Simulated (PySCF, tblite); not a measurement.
# C4H4N2: deprotonation

Aim: compute the deprotonation of C4H4N2 (`c1cnccn1`).

Computed with tblite 0.8.0 and PySCF 2.14.0 and routines of our own; the level stands in each step. Atoms count from 0.

## 1. The starting structure

10 atoms, charge 0, multiplicity 1; geometry from: start built from the parent or by distance geometry.

## 2. Optimising the geometry with GFN2-xTB

What the job is given:

```
{"job": {"kind": "relax", "xc": "GFN2-xTB", "basis": "xTB"}, "charge": 0, "multiplicity": 1}
C      1.146700    -0.746700     0.032100
C      1.221100     0.647300    -0.000600
N      0.095300     1.336200    -0.011900
C     -1.128400     0.753600    -0.057800
C     -1.235100    -0.650300    -0.011000
N     -0.086300    -1.346600     0.006400
H      2.066700    -1.311600     0.056900
H      2.192700     1.168200     0.044400
H     -2.054900     1.309000    -0.069000
H     -2.200100    -1.149800    -0.034400
```

Started as:

```
OMP_NUM_THREADS=1 python redox_run.py task.json out
```

One launch serves the whole session: the jobs run in the order shown.

Standard output:

```text
step      E/eV     max force
  0    -446.28724    2.250
  1    -446.44861    1.174
  2    -446.54912    1.021
  3    -446.65552    0.313
  4    -446.65994    0.181
  5    -446.66294    0.165
  6    -446.66522    0.127
  7    -446.66656    0.084
  8    -446.66785    0.103
  9    -446.66865    0.096
 10    -446.66890    0.034
 11    -446.66896    0.016
 12    -446.66900    0.017
 13    -446.66902    0.010
 14    -446.66902    0.006
```

The steps of the relaxation:

```csv
step,energy from step 0 (eV),largest force (eV/Å)
0,0.0000,2.2501
1,-0.1614,1.1742
2,-0.2619,1.0213
3,-0.3683,0.3132
4,-0.3727,0.1813
5,-0.3757,0.1651
6,-0.3780,0.1268
7,-0.3793,0.0840
8,-0.3806,0.1034
9,-0.3814,0.0955
10,-0.3817,0.0345
11,-0.3817,0.0159
12,-0.3818,0.0168
13,-0.3818,0.0104
14,-0.3818,0.0058
```

Distances of close pairs at the start and the end, largest changes first:

```csv
bond,before (Å),after (Å),change (Å)
C0–N5,1.371,1.324,-0.047
N2–C3,1.356,1.324,-0.032
C1–H7,1.103,1.081,-0.022
C4–N5,1.343,1.324,-0.019
C3–C4,1.409,1.389,-0.019
C0–C1,1.396,1.389,-0.007
C4–H9,1.087,1.081,-0.006
C1–N2,1.320,1.324,+0.004
```

The final coordinates are the input of the step that follows.

## 3. Harmonic vibrations with GFN2-xTB

What the job is given:

```
{"job": {"kind": "ir", "xc": "GFN2-xTB", "basis": "xTB"}, "charge": 0, "multiplicity": 1}
C      1.098273    -0.743630     0.028824
C      1.160791     0.644241     0.014790
N      0.064315     1.385467    -0.021749
C     -1.094714     0.745642    -0.040903
C     -1.157302    -0.642236    -0.021322
N     -0.060734    -1.383482     0.011720
H      1.986306    -1.360146     0.054597
H      2.101146     1.177707     0.032986
H     -1.982826     1.361870    -0.072076
H     -2.097490    -1.176124    -0.031923
```

Standard output:

```text
mode    cm-1     km/mol
  1     240.9      0.01
  2     387.9     23.64
  3     579.5      0.00
  4     657.5      0.00
  5     726.7      0.00
  6     750.5      3.53
  7     906.6      0.00
  8     907.4      0.00
  9     914.5      0.01
 10    1009.8     44.75
 11    1090.5      0.00
 12    1097.3      6.12
 13    1130.5      6.32
 14    1197.7      0.00
 15    1229.2     17.55
 16    1250.5      0.00
 17    1350.9     19.52
 18    1436.5     34.15
 19    1530.5      0.00
 20    1583.0      0.00
 21    3058.4     19.34
 22    3062.0      0.07
 23    3068.3      0.03
 24    3069.4     86.19
ZPE 192.814  H(298)-E 207.070  G(298)-E 123.823 kJ/mol  S 279.21 J/(mol K)
```

The strongest bands and the atoms that carry them (share of the mass-weighted mode):

```csv
cm⁻¹,km/mol,atoms
388,23.6,"N5 32 %, N2 32 %"
1010,44.8,"N2 22 %, N5 21 %, C0 12 %, C3 12 %"
1130,6.3,"H8 16 %, H7 16 %, H6 16 %, H9 16 %"
1229,17.6,"C4 17 %, C0 17 %, C1 17 %, C3 17 %"
1351,19.5,"N2 14 %, N5 14 %, C0 10 %, C3 10 %"
1436,34.1,"C3 14 %, C4 14 %, C1 14 %, C0 14 %"
3058,19.3,"H8 28 %, H6 24 %, H7 21 %, H9 20 %"
3069,86.2,"H9 28 %, H7 24 %, H6 21 %, H8 20 %"
```

## 4. Relaxing the molecule at PBE0-D3(BJ)/ma-def2-SVP

Settings changed since step 3:

```diff
@@ -1,2 +1,2 @@
-{"job": {"kind": "ir", "xc": "GFN2-xTB", "basis": "xTB"}, "charge": 0, "multiplicity": 1}
+{"job": {"xc": "PBE0", "basis": "ma-def2-SVP", "d3": "d3bj", "grid": 1, "kind": "geom"}, "charge": 0, "multiplicity": 1}
 C      1.098273    -0.743630     0.028824
```

Standard output:

```text
step   0  E = -263.83018123  max force = 0.010029
step   1  E = -263.83119566  max force = 0.001204
step   2  E = -263.83120168  max force = 0.000052
optimisation converged
```

It took 13 s on 1 thread of Arm Neoverse V1, shared host; peak memory 0.47 GiB.

Along the way:

```csv
step,energy from step 0 (eV),largest force component (eV/Å)
0,0.0000,0.5157
1,-0.0276,0.0619
2,-0.0278,0.0027
```

Distances of close pairs at the start and the end, largest changes first:

```csv
bond,before (Å),after (Å),change (Å)
C4–H9,1.081,1.095,+0.014
C1–H7,1.081,1.095,+0.014
C0–H6,1.081,1.095,+0.014
C3–H8,1.081,1.095,+0.014
C0–C1,1.389,1.397,+0.008
C3–C4,1.389,1.397,+0.008
C0–N5,1.324,1.330,+0.006
C1–N2,1.324,1.330,+0.006
```

The end geometry stands in the next job.

```csv
at the end point,value
point group (found at 0.08 Å tolerance),D2h
"rotational constants (GHz, main isotopes)","6.424, 5.976, 3.096"
dipole moment (D),0.00
```

## 5. Harmonic vibrations (C4H4N2): PBE0-D3(BJ)/ma-def2-SVP

What the job is given:

```
{"job": {"xc": "PBE0", "basis": "ma-def2-SVP", "d3": "d3bj", "grid": 2, "kind": "hessian"}, "charge": 0, "multiplicity": 1}
C      1.098385    -0.749171     0.033437
C      1.163516     0.646334     0.013435
N      0.067023     1.397364    -0.024997
C     -1.094784     0.751023    -0.042880
C     -1.159929    -0.644473    -0.022063
N     -0.063425    -1.395500     0.015942
H      2.011860    -1.352720     0.064343
H      2.129170     1.163030     0.028664
H     -2.008250     1.354570    -0.074325
H     -2.125598    -1.161156    -0.036743
```

Standard output:

```text
coarse grid: 8952 points
cycle   1  E = -263.7850195076  dE =  1.003e+00  |g| = 2.368e-01  |ddm| = 3.899e+00
cycle   2  E = -263.7825763628  dE =  2.443e-03  |g| = 2.832e-01  |ddm| = 9.749e-01
cycle   3  E = -263.7995888590  dE = -1.701e-02  |g| = 5.658e-02  |ddm| = 3.680e-01
cycle   4  E = -263.8002500235  dE = -6.612e-04  |g| = 8.296e-03  |ddm| = 5.283e-02
cycle   5  E = -263.8002656721  dE = -1.565e-05  |g| = 3.461e-03  |ddm| = 1.549e-02
cycle   6  E = -263.8002687541  dE = -3.082e-06  |g| = 3.089e-04  |ddm| = 5.490e-03
final grid: 88304 points
cycle   7  E = -263.8312306281  dE = -2.258e-05  |g| = 5.297e-03  |ddm| = 5.678e-02
cycle   8  E = -263.8312293928  dE =  1.235e-06  |g| = 5.987e-03  |ddm| = 1.424e-02
cycle   9  E = -263.8312379693  dE = -8.577e-06  |g| = 1.033e-03  |ddm| = 7.231e-03
cycle  10  E = -263.8312382074  dE = -2.381e-07  |g| = 1.653e-04  |ddm| = 1.192e-03
cycle  11  E = -263.8312382129  dE = -5.447e-09  |g| = 2.106e-05  |ddm| = 2.323e-04
cycle  12  E = -263.8312382130  dE = -1.012e-10  |g| = 3.139e-06  |ddm| = 4.394e-05
cycle  13  E = -263.8312382130  dE = -1.137e-12  |g| = 2.676e-06  |ddm| = 6.945e-06
converged SCF energy = -263.8312382130

mode    cm-1
  1     346.6
  2     439.8
  3     605.4
  4     725.1
  5     778.8
  6     803.3
  7     941.0
  8     982.7
  9     985.6
 10    1035.6
 11    1067.4
 12    1099.5
 13    1175.3
 14    1251.1
 15    1302.0
 16    1359.8
 17    1451.7
 18    1524.8
 19    1646.5
 20    1660.1
 21    3185.3
 22    3186.7
 23    3198.3
 24    3204.4
ZPE 203.106  H(298)-E 216.533  G(298)-E 134.710 kJ/mol  S 274.44 J/(mol K)
```

Wall time 3.1 min (1 thread of Arm Neoverse V1, shared host); peak memory 1.8 GiB.

Zero-point energy 203.11 kJ/mol (xTB gave 192.81).

## 6. Single point (C4H4N2): wB97X-D3(BJ)/ma-def2-TZVP

Geometry: PBE0-D3(BJ)/ma-def2-SVP.

Settings changed since step 5:

```diff
@@ -1,2 +1,2 @@
-{"job": {"xc": "PBE0", "basis": "ma-def2-SVP", "d3": "d3bj", "grid": 2, "kind": "hessian"}, "charge": 0, "multiplicity": 1}
+{"job": {"kind": "sp", "xc": "wB97X", "basis": "ma-def2-TZVP", "d3": "d3bj", "grid": 2}, "charge": 0, "multiplicity": 1}
 C      1.098385    -0.749171     0.033437
```

Standard output:

```text
coarse grid: 8952 points
cycle   1  E = -264.4962640664  dE =  1.308e+00  |g| = 3.609e-01  |ddm| = 2.560e+00
cycle   2  E = -264.5143002807  dE = -1.804e-02  |g| = 3.098e-01  |ddm| = 6.390e-01
cycle   3  E = -264.5321286596  dE = -1.783e-02  |g| = 5.175e-02  |ddm| = 1.967e-01
cycle   4  E = -264.5328040768  dE = -6.754e-04  |g| = 1.364e-02  |ddm| = 6.772e-02
cycle   5  E = -264.5328601166  dE = -5.604e-05  |g| = 4.047e-03  |ddm| = 2.307e-02
cycle   6  E = -264.5328665663  dE = -6.450e-06  |g| = 8.741e-04  |ddm| = 7.502e-03
final grid: 88304 points
cycle   7  E = -264.5125256560  dE = -4.223e-05  |g| = 1.984e-03  |ddm| = 5.021e-02
cycle   8  E = -264.5125265229  dE = -8.669e-07  |g| = 8.304e-04  |ddm| = 4.389e-03
cycle   9  E = -264.5125266741  dE = -1.512e-07  |g| = 2.746e-04  |ddm| = 9.175e-04
cycle  10  E = -264.5125266964  dE = -2.235e-08  |g| = 7.605e-05  |ddm| = 4.326e-04
cycle  11  E = -264.5125266978  dE = -1.383e-09  |g| = 2.891e-05  |ddm| = 7.877e-05
converged SCF energy = -264.5125266978
```

It took 13 s on 1 thread of Arm Neoverse V1, shared host; peak memory 0.97 GiB.

The fields below are evaluated on a grid from the run's orbitals.

Frontier orbitals at wB97X/ma-def2-TZVP, with the share of their density that lies nearest to each atom:

```csv
orbital,energy (eV),lies on
HOMO,-9.83,"N2, N5 about 30 % each; 4 C atoms about 6 % each"
LUMO,0.47,"N2, N5 about 25 % each; 4 C atoms about 9 % each"
```

ELF in a plane through or near 10 of the atoms.

Ten even steps from '0' (0.00) to '9' (1.00):
```
0000000000000000000000000000
0000000000000110000000000000
0000000000014774100000000000
0000001100037997300010000000
0000036630038998300366300000
0000299995138997315999920000
0000599999457327549999950000
0000499999159558429999950000
0000046775615555284776500000
0000000136885005896310000000
0000000136885005786310000000
0000056774615555164776400000
0000599999248558419999950000
0000599999457347549999950000
0000299995037997315999920000
0000036630038998300366300000
0000000100037997300011000000
0000000000014774100000000000
0000000000000110000000000000
0000000000000000000000000000
```
The map spans 9.3 Å across and 8.0 Å up, centred on the molecule. Atoms in the plane (x, y in Å): C0 (-1.1, -0.7), C1 (-1.1, 0.7), N2 (0.0, 1.4), C3 (1.1, 0.7), C4 (1.1, -0.7), N5 (0.0, -1.4), H6 (-2.1, -1.3), H7 (-2.1, 1.3), H8 (2.1, 1.3), H9 (2.1, -1.3).

On the surface of density 0.002 e/bohr³ the electrostatic potential runs from -1.45 V near N5 to 1.17 V near H8.

## 7. Geometry optimisation with GFN2-xTB


What the job is given:

```
{"job": {"kind": "relax", "xc": "GFN2-xTB", "basis": "xTB"}, "charge": -1, "multiplicity": 1}
C      1.114600    -0.755300     0.028200
C      1.152800     0.655000    -0.009600
N      0.084500     1.389800    -0.021800
C     -1.097300     0.765600    -0.063500
C     -1.163200    -0.648300    -0.010700
N     -0.074400    -1.397200     0.007200
H      2.129600     1.168900     0.017700
H     -1.996800     1.363600    -0.069300
H     -2.116600    -1.168000    -0.038000
```

Standard output:

```text
step      E/eV     max force
  0    -435.97117    2.780
  1    -436.12121    1.159
  2    -436.15679    0.433
  3    -436.17069    0.340
  4    -436.17799    0.208
  5    -436.18141    0.148
  6    -436.18248    0.081
  7    -436.18294    0.053
  8    -436.18309    0.030
  9    -436.18315    0.021
 10    -436.18318    0.016
 11    -436.18321    0.015
 12    -436.18322    0.008
```

The steps of the relaxation:

```csv
step,energy from step 0 (eV),largest force (eV/Å)
0,0.0000,2.7797
1,-0.1500,1.1592
2,-0.1856,0.4332
3,-0.1995,0.3397
4,-0.2068,0.2079
5,-0.2102,0.1477
6,-0.2113,0.0805
7,-0.2118,0.0534
8,-0.2119,0.0298
9,-0.2120,0.0210
10,-0.2120,0.0163
11,-0.2120,0.0150
12,-0.2121,0.0083
```

Close pairs (by a distance rule), those that changed most:

```csv
bond,before (Å),after (Å),change (Å)
C3–C4,1.416,1.381,-0.035
C1–N2,1.297,1.330,+0.033
C0–N5,1.351,1.376,+0.024
C0–C1,1.411,1.428,+0.016
C3–H7,1.080,1.093,+0.013
C4–H8,1.086,1.099,+0.013
C1–H6,1.104,1.099,-0.005
N2–C3,1.337,1.335,-0.002
```

The next job starts from the end point, and lists it.

(Continued in part 2 of 2.)
